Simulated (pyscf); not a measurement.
Thermochemistry of product channels of F–C(F)(SiH₃)–O–SiH₃ + HF on the singlet surface, in kJ/mol, from ωB97M-D3(BJ)/def2-TZVP energies (ideal gas, 1 atm, RRHO with modes under 100 cm⁻¹ raised to 100, one conformer, R ln 2 for chiral ones without a mode under 150 cm⁻¹). PySCF, gas phase, ωB97X-D3(BJ)/def2-SVP geometries.

```json
[
 {"products": "F–SiH₃ + F–CH(F)–O–SiH₃", "ΔE": "(withheld)", "ΔH(298 K)": "-155.3", "ΔG(298 K)": "-160.1", "ΔG(600 K)": "-162.3"},
 {"products": "HO–C(F)(F)–SiH₃ + F–SiH₃", "ΔE": "-51.8", "ΔH(298 K)": "-48.8", "ΔG(298 K)": "-52.8", "ΔG(600 K)": "(withheld)"}
]
```

Q: Fill in the missing entries.

A: 
- F–SiH₃ + F–CH(F)–O–SiH₃, ΔE: -162.9
- HO–C(F)(F)–SiH₃ + F–SiH₃, ΔG(600 K): -55.4

These are energies of the channels, which say nothing of barriers. F–C(F)(SiH₃)–O–SiH₃ lies 331.8 kJ/mol over its isomer F–CH₂–SiH₂–O–SiH₂–F (electronic energy, ωB97M-D3(BJ)).
